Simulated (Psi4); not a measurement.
# SiNH4O (SMILES N[SiH]O) at UMP2/6-311+G(d,p), part 2 of 2

Psi4 1.11. Earlier steps stand in the parts before.

## Step 3: The quartet, same level

The input, h4nosi_ase.py:

```python
import numpy as np
from ase.calculators.psi4 import Psi4
from ase import Atoms

atoms = Atoms(['N', 'Si', 'O', 'H', 'H', 'H', 'H'], positions=[
    [-0.694900, 0.548300, -0.575200],
    [0.293100, 0.159000, 0.781300],
    [1.622900, -0.672400, 0.270300],
    [-0.355900, 1.168100, -1.294800],
    [-1.685800, 0.673200, -0.432900],
    [-0.599100, -0.661900, 1.664700],
    [1.480900, -1.282400, -0.459000],
])
calc = Psi4(atoms=atoms, method='mp2', basis='6-311+G**', memory='2200MB', num_threads=1, charge=0, multiplicity=4, label='calc', reference='uhf')
calc.psi4.set_options({'puream': True, 'e_convergence': 1e-09, 'd_convergence': 1e-08, 'scf_type': 'pk', 'num_frozen_docc': 7, 'mp2_type': 'conv', 'maxiter': 100})
atoms.calc = calc

print(f'energy: {atoms.get_potential_energy():.6f} eV')
```

The run is started by

```
$ python h4nosi_ase.py
```

calc.dat:

```text
=> Loading Basis Set <=

    Name: 6-311+G**
    Role: ORBITAL
    Keyword: BASIS

         ---------------------------------------------------------
                                   SCF
                              UHF Reference
                        1 Threads,   2098 MiB Core
         ---------------------------------------------------------

  ==> Geometry <==

    Molecular point group: c1
    Full point group: C1

    Geometry (in Angstrom), charge = 0, multiplicity = 4:

       Center              X                  Y                   Z               Mass
    ------------   -----------------  -----------------  -----------------  -----------------
         N           -1.069999038298     0.527859626059    -0.859060984054    14.003074004430
         SI          -0.081999038298     0.138559626059     0.497439015946    27.976926534650
         O            1.247800961702    -0.692840373941    -0.013560984054    15.994914619570
         H           -0.730999038298     1.147659626059    -1.578660984054     1.007825032230
         H           -2.060899038298     0.652759626059    -0.716760984054     1.007825032230
         H           -0.974199038298    -0.682340373941     1.380839015946     1.007825032230
         H            1.105800961702    -1.302840373941    -0.742860984054     1.007825032230

  Running in c1 symmetry.

  Rotational constants: A =      0.80838  B =      0.24625  C =      0.19927 [cm^-1]
  Rotational constants: A =  24234.56986  B =   7382.40498  C =   5974.09148 [MHz]
  Nuclear repulsion =  111.033668793337753

  Charge       = 0
  Multiplicity = 4
  Electrons    = 33
  Nalpha       = 18
  Nbeta        = 15

  ==> Algorithm <==

  SCF Algorithm Type is PK.
  DIIS enabled.
  MOM disabled.
  Fractional occupation disabled.
  Guess Type is SAD.
  Energy threshold   = 1.00e-09
  Density threshold  = 1.00e-08
  Integral threshold = 1.00e-12

  ==> Primary Basis <==

  Basis Set: 6-311+G**
    Blend: 6-311+G**
    Number of shells: 50
    Number of basis functions: 98
    Number of Cartesian functions: 101
    Spherical Harmonics?: true
    Max angular momentum: 2

  ==> Integral Setup <==

  Using in-core PK algorithm.
   Calculation information:
      Number of atoms:                   7
      Number of AO shells:              50
      Number of primitives:             87
      Number of atomic orbitals:       101
      Number of basis functions:        98

      Integral cutoff                 1.00e-12
      Number of threads:                 1

  Performing in-core PK
  Using 23537052 doubles for integral storage.
  We computed 753689 shell quartets total.
  Whereas there are 813450 unique shell quartets.

  ==> DiskJK: Disk-Based J/K Matrices <==

    J tasked:                  Yes
    K tasked:                  Yes
    wK tasked:                  No
    Memory [MiB]:             1573
    Schwarz Cutoff:          1E-12

  Minimum eigenvalue in the overlap matrix is 1.7258311376E-03.
  Reciprocal condition number of the overlap matrix is 2.3361925910E-04.
    Using symmetric orthogonalization.

  ==> Pre-Iterations <==

  SCF Guess: Superposition of Atomic Densities via on-the-fly atomic UHF (no occupation information).

   -------------------------
    Irrep   Nso     Nmo
   -------------------------
     A         98      98
   -------------------------
    Total      98      98
   -------------------------

  ==> Iterations <==

                        Total Energy        Delta E     RMS |[F,P]|

   @UHF iter SAD:  -419.76192383705353   -4.19762e+02   0.00000e+00
   @UHF iter   1:  -420.14735367953489   -3.85430e-01   6.26790e-03 DIIS/ADIIS
   @UHF iter   2:  -420.25538003005170   -1.08026e-01   4.84644e-03 DIIS/ADIIS
   @UHF iter   3:  -420.34312967969572   -8.77496e-02   8.17867e-04 DIIS/ADIIS
   @UHF iter   4:  -420.35203445776557   -8.90478e-03   5.21963e-04 DIIS/ADIIS
   @UHF iter   5:  -420.35846862646093   -6.43417e-03   4.19959e-04 DIIS/ADIIS
   @UHF iter   6:  -420.36369170144690   -5.22307e-03   4.15433e-04 DIIS/ADIIS
   @UHF iter   7:  -420.36440243976097   -7.10738e-04   4.22632e-04 DIIS/ADIIS
   @UHF iter   8:  -420.35853857400178    5.86387e-03   3.19657e-04 DIIS/ADIIS
   @UHF iter   9:  -420.36071539574709   -2.17682e-03   3.01925e-04 DIIS/ADIIS
   @UHF iter  10:  -420.36445338351916   -3.73799e-03   2.87736e-04 DIIS/ADIIS
   @UHF iter  11:  -420.37437123731530   -9.91785e-03   1.76037e-04 DIIS/ADIIS
   @UHF iter  12:  -420.37382616053014    5.45077e-04   1.53117e-04 DIIS/ADIIS
   @UHF iter  13:  -420.37503468409164   -1.20852e-03   4.77709e-05 DIIS
   @UHF iter  14:  -420.37506155148560   -2.68674e-05   3.97570e-05 DIIS
   @UHF iter  15:  -420.37510430810897   -4.27566e-05   2.19714e-05 DIIS
   @UHF iter  16:  -420.37511405922061   -9.75111e-06   9.46958e-06 DIIS
   @UHF iter  17:  -420.37511731628013   -3.25706e-06   7.33490e-06 DIIS
   @UHF iter  18:  -420.37512072619154   -3.40991e-06   6.04082e-06 DIIS
   @UHF iter  19:  -420.37512334939106   -2.62320e-06   4.33140e-06 DIIS
   @UHF iter  20:  -420.37512562918812   -2.27980e-06   2.86151e-06 DIIS
   @UHF iter  21:  -420.37512624041705   -6.11229e-07   1.17622e-06 DIIS
   @UHF iter  22:  -420.37512634794643   -1.07529e-07   5.77484e-07 DIIS
   @UHF iter  23:  -420.37512636589804   -1.79516e-08   3.23527e-07 DIIS
   @UHF iter  24:  -420.37512637357310   -7.67506e-09   3.00912e-07 DIIS
   @UHF iter  25:  -420.37512637657170   -2.99860e-09   3.08019e-07 DIIS
   @UHF iter  26:  -420.37512637747091   -8.99206e-10   3.20095e-07 DIIS
   @UHF iter  27:  -420.37512637804997   -5.79064e-10   3.33295e-07 DIIS
   @UHF iter  28:  -420.37512637568216    2.36781e-09   2.56913e-07 DIIS
   @UHF iter  29:  -420.37512637459332    1.08884e-09   1.88501e-07 DIIS
   @UHF iter  30:  -420.37512637410379    4.89536e-10   5.91498e-08 DIIS
   @UHF iter  31:  -420.37512637418820   -8.44125e-11   2.17830e-08 DIIS
   @UHF iter  32:  -420.37512637421588   -2.76827e-11   1.27964e-08 DIIS
   @UHF iter  33:  -420.37512637422253   -6.65068e-12   7.46212e-09 DIIS
  Energy and wave function converged.

  ==> Post-Iterations <==

   @Spin Contamination Metric:   6.989225314E-02
   @S^2 Expected:                3.750000000E+00
   @S^2 Observed:                3.819892253E+00
   @S   Expected:                1.500000000E+00
   @S   Observed:                1.500000000E+00

    Orbital Energies [Eh]
    ---------------------

    Alpha Occupied:

       1A    -68.862410     2A    -20.729523     3A    -15.678724
       4A     -6.208266     5A     -4.318668     6A     -4.313493
       7A     -4.311214     8A     -1.524934     9A     -1.283248
      10A     -0.873844    11A     -0.785567    12A     -0.773964
      13A     -0.745644    14A     -0.689802    15A     -0.610845
      16A     -0.593278    17A     -0.375530    18A     -0.123902

    Alpha Virtual:

      19A      0.032483    20A      0.054998    21A      0.063144
      22A      0.117527    23A      0.121795    24A      0.143227
      25A      0.154076    26A      0.170484    27A      0.190987
      28A      0.199336    29A      0.215415    30A      0.233654
      31A      0.259289    32A      0.281712    33A      0.290440
      34A      0.310190    35A      0.346104    36A      0.363852
      37A      0.409768    38A      0.429803    39A      0.495574
      40A      0.578488    41A      0.626133    42A      0.671539
      43A      0.677279    44A      0.764576    45A      0.827108
      46A      0.846756    47A      0.887643    48A      0.945959
      49A      0.991603    50A      1.067903    51A      1.098891
      52A      1.181334    53A      1.204720    54A      1.234407
      55A      1.255262    56A      1.358907    57A      1.382911
      58A      1.449264    59A      1.453924    60A      1.555817
      61A      1.589783    62A      1.630855    63A      1.707082
      64A      1.760150    65A      1.814757    66A      1.866602
      67A      1.999999    68A      2.157607    69A      2.180584
      70A      2.240094    71A      2.278937    72A      2.623531
      73A      2.652389    74A      2.685541    75A      2.755114
      76A      2.843319    77A      2.888593    78A      2.998187
      79A      3.104180    80A      3.180910    81A      3.273508
      82A      3.331820    83A      3.362783    84A      3.574628
      85A      4.105928    86A      4.182234    87A      4.627897
      88A      5.094261    89A      5.348141    90A      5.450413
      91A      5.906953    92A      6.195676    93A     12.153455
      94A     12.263827    95A     12.305075    96A     36.856621
      97A     51.424422    98A    143.956482

    Beta Occupied:

       1A    -68.857739     2A    -20.691539     3A    -15.653266
       4A     -6.201376     5A     -4.312563     6A     -4.309311
       7A     -4.301315     8A     -1.397913     9A     -1.200071
      10A     -0.828257    11A     -0.754651    12A     -0.743874
      13A     -0.642809    14A     -0.551234    15A     -0.377917

    Beta Virtual:

      16A     -0.138640    17A      0.024842    18A      0.047679
      19A      0.064634    20A      0.076501    21A      0.092703
      22A      0.140260    23A      0.153370    24A      0.165785
      25A      0.203906    26A      0.208222    27A      0.229202
      28A      0.234680    29A      0.241318    30A      0.256499
      31A      0.286118    32A      0.301164    33A      0.312875
      34A      0.327644    35A      0.371660    36A      0.385487
      37A      0.428665    38A      0.452160    39A      0.517486
      40A      0.610656    41A      0.645267    42A      0.694982
      43A      0.707359    44A      0.805521    45A      0.852509
      46A      0.870209    47A      0.943178    48A      1.004464
      49A      1.012800    50A      1.090305    51A      1.121254
      52A      1.227576    53A      1.259231    54A      1.279070
      55A      1.282437    56A      1.378593    57A      1.412601
      58A      1.466865    59A      1.470291    60A      1.579006
      61A      1.614155    62A      1.651872    63A      1.732106
      64A      1.778850    65A      1.816221    66A      1.889613
      67A      2.007839    68A      2.166889    69A      2.232115
      70A      2.262075    71A      2.308485    72A      2.667397
      73A      2.685342    74A      2.713114    75A      2.764664
      76A      2.850117    77A      2.913625    78A      3.013461
      79A      3.175202    80A      3.217172    81A      3.313200
      82A      3.394357    83A      3.413060    84A      3.619910
      85A      4.143044    86A      4.258826    87A      4.644313
      88A      5.110356    89A      5.446376    90A      5.476414
      91A      5.933388    92A      6.206476    93A     12.166266
      94A     12.266238    95A     12.306362    96A     36.873455
      97A     51.448830    98A    143.960532

    Final Occupation by Irrep:
              A
    DOCC [    15 ]
    SOCC [     3 ]
    NA   [    18 ]
    NB   [    15 ]

  @UHF Final Energy:  -420.37512637422253

   => Energetics <=

    Nuclear Repulsion Energy =            111.0336687933377533
    One-Electron Energy =                -799.1908969925380006
    Two-Electron Energy =                 267.7821018249777580
    Total Energy =                       -420.3751263742225319

  UHF NO Occupations:
  HONO-2 :   16  A 1.0000000
  HONO-1 :   17  A 1.0000000
  HONO-0 :   18  A 1.0000000
  LUNO+0 :   19  A 0.0289019
  LUNO+1 :   20  A 0.0028161
  LUNO+2 :   21  A 0.0011998
  LUNO+3 :   22  A 0.0011483

Computation Completed

Properties will be evaluated at   0.000000,   0.000000,   0.000000 [a0]

Properties computed using the SCF density matrix

 Multipole Moments:

 ------------------------------------------------------------------------------------
     Multipole            Electronic (a.u.)      Nuclear  (a.u.)        Total (a.u.)
 ------------------------------------------------------------------------------------

 L = 1.  Multiply by 2.5417464519 to convert [e a0] to [Debye]
 Dipole X            :          1.3644501           -2.4866306           -1.1221806
 Dipole Y            :          1.4262925           -0.1750498            1.2512428
 Dipole Z            :          2.0794842           -1.5405283            0.5389559
 Magnitude           :                                                    1.7650414

 ------------------------------------------------------------------------------------

	total time  =          4 seconds =       0.07 minutes
 MINTS: Wrapper to libmints.

   Calculation information:
      Number of threads:                 1
      Number of atoms:                   7
      Number of AO shells:              50
      Number of SO shells:              50
      Number of primitives:             87
      Number of atomic orbitals:       101
      Number of basis functions:        98

      Number of irreps:                  1
      Integral cutoff                 1.00e-12
      Number of functions per irrep: [  98 ]

 OEINTS: Overlap, kinetic, potential, dipole, and quadrupole integrals
         stored in file 35.

      Computing two-electron integrals...done
      Computed 10938808 non-zero two-electron integrals.
        Stored in file 33.

  Module OCC Options:
  ----------------------------------------------------------------------------
  ACTIVE                        => (empty)
  BASIS_RELATIVISTIC            => (empty)
  BENCH                         => (empty)
  CACHELEVEL                    => (empty)
  CCL_ENERGY                    => (empty)
  CC_MAXITER                    => (empty)
  CC_TYPE                       => (empty)
  CEPA_OS_SCALE                 => (empty)
  CEPA_SOS_SCALE                => (empty)
  CEPA_SS_SCALE                 => (empty)
  CEPA_TYPE                     => (empty)
  CI_TYPE                       => (empty)
  CUBEPROP_BASIS_FUNCTIONS      => (empty)
  CUBEPROP_FILEPATH             => (empty)
  CUBEPROP_ISOCONTOUR_THRESHOLD => (empty)
  CUBEPROP_ORBITALS             => (empty)
  CUBEPROP_TASKS                => (empty)
  CUBIC_BASIS_TOLERANCE         => (empty)
  CUBIC_BLOCK_MAX_POINTS        => (empty)
  CUBIC_GRID_OVERAGE            => (empty)
  CUBIC_GRID_SPACING            => (empty)
  CUTOFF                        => (empty)
  DDX                           => (empty)
  DEBUG                         => (empty)
  DERTYPE                       => (empty)
  DF_BASIS_CC                   => (empty)
  DIE_IF_NOT_CONVERGED          => (empty)
  DIIS_MAX_VECS                 => (empty)
  DIIS_MIN_VECS                 => (empty)
  DKH_ORDER                     => (empty)
  DOCC                          => (empty)
  DO_DIIS                       => (empty)
  DO_LEVEL_SHIFT                => (empty)
  DO_SCS                        => (empty)
  DO_SOS                        => (empty)
  E3_SCALE                      => (empty)
  EA_POLES                      => (empty)
  EKT_EA                        => (empty)
  EKT_IP                        => (empty)
  EP_EA_POLES                   => (empty)
  EP_IP_POLES                   => (empty)
  EP_MAXITER                    => (empty)
  EXTERNAL_POTENTIAL_SYMMETRY   => (empty)
  E_CONVERGENCE                 => 1e-09           !
  FREEZE_CORE                   => (empty)
  FREEZE_CORE_POLICY            => (empty)
  FROZEN_DOCC                   => (empty)
  FROZEN_UOCC                   => (empty)
  INTEGRAL_PACKAGE              => (empty)
  IP_POLES                      => (empty)
  LEVEL_SHIFT                   => (empty)
  LITERAL_CFOUR                 => (empty)
  LS_THC_BASIS_TOLERANCE        => (empty)
  LS_THC_DF                     => (empty)
  LS_THC_PRUNING_SCHEME         => (empty)
  LS_THC_RADIAL_POINTS          => (empty)
  LS_THC_SPHERICAL_POINTS       => (empty)
  LS_THC_S_EPSILON              => (empty)
  LS_THC_WEIGHTS_TOLERANCE      => (empty)
  MAT_NUM_COLUMN_PRINT          => (empty)
  MAX_MOGRAD_CONVERGENCE        => (empty)
  MAX_RADIAL_MOMENT             => (empty)
  MBIS_D_CONVERGENCE            => (empty)
  MBIS_MAXITER                  => (empty)
  MBIS_PRUNING_SCHEME           => (empty)
  MBIS_RADIAL_POINTS            => (empty)
  MBIS_SPHERICAL_POINTS         => (empty)
  MOGRAD_DAMPING                => (empty)
  MOLDEN_WITH_VIRTUAL           => (empty)
  MO_MAXITER                    => (empty)
  MO_READ                       => (empty)
  MO_STEP_MAX                   => (empty)
  MO_WRITE                      => (empty)
  MP2_OS_SCALE                  => (empty)
  MP2_SOS_SCALE                 => (empty)
  MP2_SOS_SCALE2                => (empty)
  MP2_SS_SCALE                  => (empty)
  MP2_TYPE                      => CONV            !
  MP_TYPE                       => (empty)
  NAT_ORBS                      => (empty)
  NUM_FROZEN_DOCC               => 7               !
  NUM_FROZEN_UOCC               => (empty)
  NUM_GPUS                      => (empty)
  OCC_ORBS_PRINT                => (empty)
  OEPROP                        => (empty)
  OPT_METHOD                    => (empty)
  ORBITAL_OPTIMIZER_PACKAGE     => (empty)
  ORB_OPT                       => FALSE           !
  ORB_RESP_SOLVER               => (empty)
  ORTH_TYPE                     => (empty)
  OS_SCALE                      => (empty)
  PARENT_SYMMETRY               => (empty)
  PCG_BETA_TYPE                 => (empty)
  PCG_CONVERGENCE               => (empty)
  PCG_MAXITER                   => (empty)
  PCM                           => (empty)
  PE                            => (empty)
  PRINT                         => (empty)
  PRINT_NOONS                   => (empty)
  PROPERTIES                    => (empty)
  PROPERTIES_ORIGIN             => (empty)
  PUREAM                        => TRUE            !
  QC_MODULE                     => (empty)
  RAS1                          => (empty)
  RAS2                          => (empty)
  RAS3                          => (empty)
  RAS4                          => (empty)
  RELATIVISTIC                  => (empty)
  RELAXED                       => (empty)
  REMP_A                        => (empty)
  RESTRICTED_DOCC               => (empty)
  RESTRICTED_UOCC               => (empty)
  RMS_MOGRAD_CONVERGENCE        => (empty)
  R_CONVERGENCE                 => (empty)
  SCF_TYPE                      => PK              !
  SCREENING                     => (empty)
  SCS_TYPE                      => (empty)
  SOCC                          => (empty)
  SOS_TYPE                      => (empty)
  SPIN_SCALE_TYPE               => NONE            !
  SS_SCALE                      => (empty)
  SYMMETRIZE                    => (empty)
  TPDM_ABCD_TYPE                => (empty)
  WFN                           => (empty)
  WFN_TYPE                      => OMP2            !
  WRITER_FILE_LABEL             => (empty)
  ZORA_BASIS_TOLERANCE          => (empty)
  ZORA_NR_DEBUG                 => (empty)
  ZORA_PRUNING_SCHEME           => (empty)
  ZORA_RADIAL_POINTS            => (empty)
  ZORA_SPHERICAL_POINTS         => (empty)

 ==============================================================================
 ==============================================================================
 ==============================================================================

                             MP2

 ==============================================================================
 ==============================================================================
 ==============================================================================

	MO spaces per irreps...

	IRREP   FC   AOCC  BOCC  AVIR    BVIR  FV
	==========================================
	   A     7    11     8    80     83     0
	==========================================

	Computing MP2 energy using SCF MOs (Canonical MP2)...
	==============================================================================
	Nuclear Repulsion Energy (a.u.)    :   111.03366879333775
	SCF Energy (a.u.)                  :  -420.37512637422253
	REF Energy (a.u.)                  :  -420.37512637422253
	Alpha-Alpha Contribution (a.u.)    :    -0.06628774778283
	Alpha-Beta Contribution (a.u.)     :    -0.34680531833806
	Beta-Beta Contribution (a.u.)      :    -0.05406030909504
	Scaled_SS Correlation Energy (a.u.):    -0.04011601895929
	Scaled_OS Correlation Energy (a.u.):    -0.41616638200567
	SCS-MP2 Total Energy (a.u.)        :  -420.83140877518747
	SOS-MP2 Total Energy (a.u.)        :  -420.82597328806202
	SCSN-MP2 Total Energy (a.u.)       :  -420.58693895432759
	SCS-MP2-VDW Total Energy (a.u.)    :  -420.87921121013414
	SOS-PI-MP2 Total Energy (a.u.)     :  -420.86065381989579
	MP2 Correlation Energy (a.u.)      :    -0.46715337521592
	MP2 Total Energy (a.u.)            :  -420.84227974943843
	==============================================================================

	total time  =          2 seconds =       0.03 minutes
```

The script printed:

```text
energy: -11451.701730 eV
```

It took 7.2 s on 1 thread of Intel Xeon 6975P-C (Granite Rapids), shared host; peak memory 0.57 GiB.

## Step 4: What came out

The summary covers parts 1 to 2.

At UMP2/6-311+G**, 7 core orbitals frozen:

```
                                                           quantity          value
                                              doublet: total energy  -421.12548 Eh
doublet: HOMO energy (Hartree–Fock orbitals) (highest over α and β)       -8.58 eV
 doublet: LUMO energy (Hartree–Fock orbitals) (lowest over α and β)        1.24 eV
               doublet: correlation energy (7 core orbitals frozen)     -474.3 mEh
                         doublet: ⟨S²⟩ of the reference determinant          0.754
                                              quartet: total energy  -420.84228 Eh
quartet: HOMO energy (Hartree–Fock orbitals) (highest over α and β)       -3.37 eV
               quartet: correlation energy (7 core orbitals frozen)     -467.2 mEh
                         quartet: ⟨S²⟩ of the reference determinant          3.820
                   vertical energy of the quartet above the doublet       7.706 eV
```

At this shape the quartet lies 7.71 eV (178 kcal/mol) above the doublet.
